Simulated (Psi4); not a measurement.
**BF2 (SMILES F[B]F): UTPSS/cc-pVTZ**

Aim: the energy change on altering one bond length of BF2 at UTPSS/cc-pVTZ, from 2 runs. 

The calculation is run with Psi4 1.11.

1 further run of the same task is left out (set aside as unsound or not needed).

### 1 The structure to begin with

BF2 has 3 atoms, charge 0, and is taken as a doublet. As SMILES, `F[B]F`. Geometry: relaxed at PBE0-D4/def2-TZVP.

Bond lengths: F1–B2 1.306 Å, B2–F3 1.306 Å. Angles: F1–B2–F3 121.1°.

### 2 The energy at UTPSS/cc-pVTZ

File bf2.py:

```python
import psi4

psi4.set_memory(1600000000)
psi4.set_num_threads(1)
psi4.set_output_file('run.log', False)

geom = psi4.geometry("""
0 2
F      0.96961847    -1.97344099     0.30235618
B      0.52723359     0.45447913     0.34260735
F     -1.51726111     1.39631863    -0.67009688
units bohr
symmetry c1
""")

psi4.set_options({
    'reference': 'uks',
    'puream': True,
    'e_convergence': 1e-09,
    'd_convergence': 1e-08,
    'scf_type': 'pk',
    'dft_radial_points': 99,
    'dft_spherical_points': 590,
    'maxiter': 200,
})

energy_value, wavefunction = psi4.energy('tpss/cc-pVTZ', molecule=geom, return_wfn=True)
psi4.oeprop(wavefunction, 'WIBERG_LOWDIN_INDICES', 'LOWDIN_CHARGES', 'MAYER_INDICES')
print('E =', round(energy_value, 9))
for k, v in sorted(psi4.core.scalar_variables().items()):
    print(f'{k:45s} {v:18.10f}')
```

Launch:

```
$ python bf2.py
```

run.log:

```text
[...]
  Running in c1 symmetry.
[...]
  Nuclear repulsion =   55.302284354231006
[...]
  Multiplicity = 2
[...]
  Nalpha       = 12
  Nbeta        = 11
[...]
    Number of basis functions: 90
[...]
   @UKS iter   1:  -224.60288917323047   -3.43396e-01   5.66563e-03 ADIIS/DIIS
[...]
   @UKS iter  11:  -224.67562953458872   -5.40012e-13   1.12907e-09 DIIS
[...]
   @S^2 Observed:                7.520307210E-01
[...]
    Orbital Energies [Eh]
    ---------------------
    Alpha Occupied:
       1A    -24.453319     2A    -24.453304     3A     -6.720468
       4A     -1.189348     5A     -1.164707     6A     -0.545259
       7A     -0.504262     8A     -0.460129     9A     -0.457753
      10A     -0.407570    11A     -0.393115    12A     -0.217147
    Alpha Virtual:
      13A     -0.056004    14A      0.084685    15A      0.094554
      16A      0.149496    17A      0.153172    18A      0.300454
      19A      0.328919    20A      0.391389    21A      0.443583
      22A      0.473777    23A      0.484877    24A      0.581305
      25A      0.782026    26A      0.793065    27A      0.802229
[...]
  @UKS Final Energy:  -224.67562953458872
   => Energetics <=
    Nuclear Repulsion Energy =             55.3022843542310056
    One-Electron Energy =                -421.1948287468467242
    Two-Electron Energy =                 166.2495665828934364
    DFT Exchange-Correlation Energy =     -25.0326517248664402
    Empirical Dispersion Energy =           0.0000000000000000
    VV10 Nonlocal Energy =                  0.0000000000000000
    Total Energy =                       -224.6756295345887224
[...]
 Multipole Moments:
 ------------------------------------------------------------------------------------
     Multipole            Electronic (a.u.)      Nuclear  (a.u.)        Total (a.u.)
 ------------------------------------------------------------------------------------
 L = 1.  Multiply by 2.5417464519 to convert [e a0] to [Debye]
 Dipole X            :          0.2056735           -0.1595680            0.0461055
 Dipole Y            :          0.1606544           -0.1247259            0.0359284
 Dipole Z            :         -0.0000000           -0.0000000           -0.0000000
 Magnitude           :                                                    0.0584514
[...]
```

On the terminal:

```text
E = -224.675629535
CURRENT ENERGY                                   -224.6756295346
CURRENT REFERENCE ENERGY                         -224.6756295346
DD SOLVATION ENERGY                                 0.0000000000
DFT FUNCTIONAL TOTAL ENERGY                      -224.6756295346
DFT TOTAL ENERGY                                 -224.6756295346
DFT VV10 ENERGY                                     0.0000000000
DFT XC ENERGY                                     -25.0326517249
GRID ELECTRONS ALPHA                               11.9999999673
GRID ELECTRONS BETA                                10.9999999748
GRID ELECTRONS TOTAL                               22.9999999421
NUCLEAR REPULSION ENERGY                           55.3022843542
ONE-ELECTRON ENERGY                              -421.1948287468
PCM POLARIZATION ENERGY                             0.0000000000
PE ENERGY                                           0.0000000000
SCF ITERATION ENERGY                             -224.6756295346
SCF ITERATIONS                                     11.0000000000
SCF TOTAL ENERGY                                 -224.6756295346
TWO-ELECTRON ENERGY                               166.2495665829
XC GRID RADIAL POINTS                              99.0000000000
XC GRID SPHERICAL POINTS                          590.0000000000
XC GRID TOTAL POINTS                           170372.0000000000
```

It took 24 s on 1 thread of Intel Xeon Platinum 8488C (Sapphire Rapids), shared host; peak memory 0.84 GiB.

### 3 The distorted shape: energy and gradient at UTPSS/cc-pVTZ

File calc.in:

```
memory 1.6 GB

molecule system {
  0 2
  F
  B 1 1.698
  F 2 1.306177 1 121.13841
  units angstrom
  symmetry c1
  no_reorient
  no_com
}

set {
  reference            uks
  puream               true
  e_convergence        1e-09
  d_convergence        1e-08
  scf_type             pk
  dft_radial_points    99
  dft_spherical_points 590
  maxiter              200
}

e, wfn = gradient("tpss/cc-pVTZ", return_wfn=True)
oeprop(wfn, "MULLIKEN_CHARGES", "QUADRUPOLE", "LOWDIN_CHARGES")
print_variables()
```

Launch:

```
$ psi4 calc.in calc.out -n 1
```

calc.out, shortened:

```text
[...]
  Running in c1 symmetry.
[...]
  Nuclear repulsion =   48.593028284999441
[...]
  Multiplicity = 2
[...]
  Nalpha       = 12
  Nbeta        = 11
[...]
    Number of basis functions: 90
[...]
   @UKS iter   1:  -224.54333501699608   -5.04842e-01   5.73550e-03 DIIS/ADIIS
[...]
   @UKS iter  12:  -224.62300358474175   -6.13909e-12   8.63953e-09 DIIS
[...]
   @S^2 Observed:                7.533927540E-01
[...]
  @UKS Final Energy:  -224.62300358474175
   => Energetics <=
    Nuclear Repulsion Energy =             48.5930282849994413
    One-Electron Energy =                -408.1250072230269552
    Two-Electron Energy =                 159.8069189112854360
    DFT Exchange-Correlation Energy =     -24.8979435579996640
    Empirical Dispersion Energy =           0.0000000000000000
    VV10 Nonlocal Energy =                  0.0000000000000000
    Total Energy =                       -224.6230035847417525
[...]
  -Total Gradient:
     Atom            X                  Y                   Z
    ------   -----------------  -----------------  -----------------
       1       -0.003565884407     0.099975273261    -0.000000000000
       2       -0.009669593966    -0.086505009806    -0.000000000000
       3        0.013227503549    -0.013491929697     0.000000000000
[...]
 Multipole Moments:
 ------------------------------------------------------------------------------------
     Multipole            Electronic (a.u.)      Nuclear  (a.u.)        Total (a.u.)
 ------------------------------------------------------------------------------------
 L = 1.  Multiply by 2.5417464519 to convert [e a0] to [Debye]
 Dipole X            :         -0.1484100            0.1763971            0.0279871
 Dipole Y            :         -0.9076284            0.1613420           -0.7462864
 Dipole Z            :         -0.0000000            0.0000000           -0.0000000
 Magnitude           :                                                    0.7468110
 L = 2.  Multiply by 1.3450342976 to convert [e a0^2] to [Debye ang]
 Quadrupole XX       :        -36.4494662           24.4531894          -11.9962767
 Quadrupole XY       :         39.4992946          -38.6455808            0.8537138
[...]
  Mulliken Charges: (a.u.)
   Center  Symbol    Alpha    Beta     Spin     Total
[...]
```

Wall time 31 s (1 thread of Intel Xeon Platinum 8488C (Sapphire Rapids), shared host); peak memory 0.81 GiB.

### 4 Summary of results

Level: UTPSS/cc-pVTZ.

| quantity | value |
| --- | --- |
| first shape: total energy | -224.67563 Eh |
| first shape: dipole moment | 0.15 D |
| first shape: HOMO energy (highest over α and β) | -5.91 eV |
| first shape: LUMO energy (lowest over α and β) | -3.27 eV |
| first shape: ⟨S²⟩ | 0.752 |
| distorted shape: total energy | -224.62300 Eh |
| distorted shape: dipole moment | 1.90 D |
| distorted shape: HOMO energy (highest over α and β) | -7.06 eV |
| distorted shape: LUMO energy (lowest over α and β) | -4.43 eV |
| distorted shape: ⟨S²⟩ | 0.753 |
| distorted shape: largest force on an atom | 5.144 eV/Å |
| energy change with the F1–B2 bond stretched from 1.306 to 1.698 Å | 1.432 eV |

With the F1–B2 bond stretched from 1.306 to 1.698 Å the energy rises by 1.43 eV (33 kcal/mol). The first shape isn't relaxed at this level, so the change isn't measured from a minimum.
